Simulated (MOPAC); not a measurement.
# C4H10S (1-butanethiol) at AM1

What is the vertical ionisation energy of C4H10S (1-butanethiol) at AM1? 

The results are computed with MOPAC 23.2.5.

3 further runs of the same task are left out: 3 set aside as unsound or not needed.

## Step 1: The molecule

The species is C4H10S (15 atoms), meant as a singlet with charge 0. As SMILES, `CCCCS`. Geometry: optimised at AM1. This is one conformer, not always the lowest.

Bond lengths: C1–C2 1.507 Å, C2–C3 1.516 Å, C3–C4 1.506 Å, C4–S5 1.767 Å, C1–H6 1.117 Å, C1–H7 1.117 Å, C1–H8 1.117 Å, C2–H9 1.122 Å, C2–H10 1.122 Å, C3–H11 1.123 Å, C3–H12 1.123 Å, C4–H13 1.120 Å, C4–H14 1.117 Å, S5–H15 1.321 Å. Some angles: C1–C2–C3 111.4°, C2–C3–C4 111.2°, C3–C4–S5 113.5°, C1–C2–H9 109.7°, C1–C2–H10 109.7°, C3–C2–H9 109.5°, C3–C2–H10 109.4°, C2–C1–H6 110.7°, C2–C1–H7 110.3°, C2–C1–H8 110.7°.

## Step 2: Vibrational wavenumbers at AM1

File c4h10s.mop:

```
AM1 FORCE THERMO(200,600,200) THREADS=1 AUX(PRECISION=6)
C4H10S

C -2.128102 1 0.039366 1 0.156988 1
C -0.819233 1 0.024541 1 -0.589245 1
C 0.359439 1 0.083047 1 0.361797 1
C 1.665515 1 0.058944 1 -0.388558 1
S 3.081620 1 0.222903 1 0.655957 1
H -2.203359 1 -0.841355 1 0.839763 1
H -2.983085 1 0.003331 1 -0.560509 1
H -2.221705 1 0.967521 1 0.771293 1
H -0.750881 1 -0.905367 1 -1.213467 1
H -0.775005 1 0.898345 1 -1.291831 1
H 0.310471 1 -0.788397 1 1.067802 1
H 0.294538 1 1.016680 1 0.981601 1
H 1.731799 1 0.931244 1 -1.087463 1
H 1.741403 1 -0.874902 1 -0.996896 1
H 2.884551 1 -0.806282 1 1.460091 1
```

The run is started by

```bash
mopac c4h10s.mop
```

c4h10s.out:

```text
MOPAC v23.2.5
AM1 CALCULATION RESULTS
[...]
           Empirical Formula: C4 H10 S  =    15 atoms
      MOLECULAR POINT GROUP   :   C1
[...]
 DIPOLE           X         Y         Z       TOTAL
 POINT-CHG.    -0.425    -0.525    -0.055     0.678
 HYBRID        -0.879    -0.533     0.983     1.422
 SUM           -1.304    -1.058     0.928     1.919
          GRADIENT NORM =   0.09723
[...]
          ZERO POINT ENERGY      81.692 KCAL/MOL
[...]
 FREQUENCY            71.75         C  3 -- C  4         +19.6% (887.8%)      0.0%
[...]
 FREQUENCY            82.84         C  1 -- C  2         +15.9% (702.8%)      0.0%
[...]
 FREQUENCY          3078.73         C  3 -- H 12         +33.1% ( 57.0%)     97.7%
[...]
 FREQUENCY          3095.90         C  2 -- H 10         +30.8% ( 54.8%)     96.9%
[...]
 FREQUENCY          3107.50         C  4 -- H 14         +37.1% ( 59.9%)     97.4%
[...]
 FREQUENCY          3156.45         C  1 -- H  7         +33.6% ( 55.8%)     96.5%
[...]
   TEMP. (K)   PARTITION FUNCTION   H.O.F.    ENTHALPY  HEAT CAPACITY ENTROPY
                                   KCAL/MOL   CAL/MOLE    CAL/K/MOL  CAL/K/MOL
 298.00  VIB.     0.9710D+02                  2904.3110    18.4401    18.8389
         ROT.     0.1613D+06                   888.2803     2.9808    26.8090
         INT.     0.1566D+08                  3792.5913    21.4209    45.6478
         TRA.     0.8280D+27                  1480.4672     4.9680    39.4078
         TOT.                      -24.905    5273.0585    26.3889    85.0556
 200.00  VIB.     0.1849D+02                  1396.5072    12.6364    12.7800
         ROT.     0.8867D+05                   596.1613     2.9808    25.6203
[...]
           FORCE CONSTANT IN CARTESIAN COORDINATES (Millidynes/A)
    ATOM   CHEMICAL       X               Y               Z
   NUMBER   SYMBOL  FORCE CONSTANT  FORCE CONSTANT  FORCE CONSTANT
      1       C        8.828101        8.199747        8.040512
      2       C        9.251352        8.687371        8.214202
      3       C        9.040996        8.664826        8.219901
      4       C        8.242248        5.808219        7.873512
      5       S        1.555975        3.388351        2.160934
      6       H        1.363701        1.646859        3.743240
      7       H        1.342824        4.763965        0.654888
      8       H        1.365501        1.696799        3.691527
      9       H        1.310761        1.851749        3.590626
     10       H        1.308454        1.847530        3.597432
[...]
 * JOB ENDED NORMALLY *
[...]
```

It took 0.31 s on 1 thread of Arm Neoverse N1, shared host.

## Step 3: The doublet cation: the energy at AM1

File job.mop:

```
AM1 DISP UHF CHARGE=1 1SCF THREADS=1 AUX(PRECISION=6)
C4H10S, AM1

C     -2.128102 1     0.039366 1     0.156988 1
C     -0.819233 1     0.024541 1    -0.589245 1
C      0.359439 1     0.083047 1     0.361797 1
C      1.665515 1     0.058944 1    -0.388558 1
S      3.081620 1     0.222903 1     0.655957 1
H     -2.203359 1    -0.841355 1     0.839763 1
H     -2.983085 1     0.003331 1    -0.560509 1
H     -2.221705 1     0.967521 1     0.771293 1
H     -0.750881 1    -0.905367 1    -1.213467 1
H     -0.775005 1     0.898345 1    -1.291831 1
H      0.310471 1    -0.788397 1     1.067802 1
H      0.294538 1     1.016680 1     0.981601 1
H      1.731799 1     0.931244 1    -1.087463 1
H      1.741403 1    -0.874902 1    -0.996896 1
H      2.884551 1    -0.806282 1     1.460091 1
```

The run is started by

```bash
mopac job.mop
```

job.out, cut to the lines that bear on the results:

```text
MOPAC v23.2.5
AM1 CALCULATION RESULTS
[...]
           Empirical Formula: C4 H10 S  =    15 atoms
      MOLECULAR POINT GROUP   :   C1
[...]
     SCF FIELD WAS ACHIEVED
[...]
                              SUM =        174.74587 KCAL/MOL = FINAL HEAT OF FORMATION
          TOTAL ENERGY            =       -836.49685 EV
          ELECTRONIC ENERGY       =      -3288.56001 EV
          CORE-CORE REPULSION     =       2452.06316 EV
          COSMO AREA              =        141.15 SQUARE ANGSTROMS
          COSMO VOLUME            =        130.57 CUBIC ANGSTROMS
          IONIZATION POTENTIAL    =         15.025478 EV
          ALPHA SOMO LUMO (EV)    =        -15.026 -6.075
          BETA  SOMO LUMO (EV)    =        -15.025 -8.370
          NO. OF ALPHA ELECTRONS  =         16
          NO. OF BETA  ELECTRONS  =         15
          MOLECULAR WEIGHT        =         90.1830         POINT GROUP:  C1
[...]
                             CARTESIAN COORDINATES
   1    C       -2.128102000     0.039366000     0.156988000
[...]
              NET ATOMIC CHARGES AND DIPOLE CONTRIBUTIONS
  ATOM NO.   TYPE          CHARGE      No. of ELECS.   s-Pop       p-Pop
    1          C          -0.218671        4.2187     1.22425     2.99442
    2          C          -0.151714        4.1517     1.21703     2.93468
    3          C          -0.163436        4.1634     1.22324     2.94020
    4          C          -0.429823        4.4298     1.26131     3.16852
    5          S           0.896523        5.1035     1.87053     3.23295
    6          H           0.085754        0.9142     0.91425
    7          H           0.110228        0.8898     0.88977
    8          H           0.086530        0.9135     0.91347
    9          H           0.096991        0.9030     0.90301
   10          H           0.098749        0.9013     0.90125
   11          H           0.105148        0.8949     0.89485
   12          H           0.109697        0.8903     0.89030
[...]
 DIPOLE           X         Y         Z       TOTAL
 POINT-CHG.     7.110     0.447     1.139     7.214
 HYBRID        -0.682    -0.984     0.002     1.197
 SUM            6.427    -0.537     1.141     6.550
[...]
                    (S**2)  =    0.779911
[...]
 * JOB ENDED NORMALLY *
[...]
```

It took 0.04 s on 1 thread of Arm Neoverse N1, shared host.

## Step 4: Summary of results

Level: AM1.

```
                                          quantity           value
                     run 2, AM1: heat of formation  -24.9 kcal/mol
            run 2, AM1: lowest harmonic wavenumber         72 cm⁻¹
           run 2, AM1: highest harmonic wavenumber       3156 cm⁻¹
                     run 2, AM1: zero-point energy    341.8 kJ/mol
                      doublet cation: total energy    -30.74069 Eh
        doublet cation: HOMO energy (over α and β)       -15.03 eV
        doublet cation: LUMO energy (over α and β)        -8.37 eV
                 doublet cation: heat of formation  174.7 kcal/mol
                              doublet cation: ⟨S²⟩           0.780
vertical ionisation energy (to the doublet cation)        8.658 eV
```

In words: Removing an electron at fixed nuclei costs 8.66 eV (835 kJ/mol). All 39 modes (run 2, AM1) are real, so the shape is a minimum at this level.
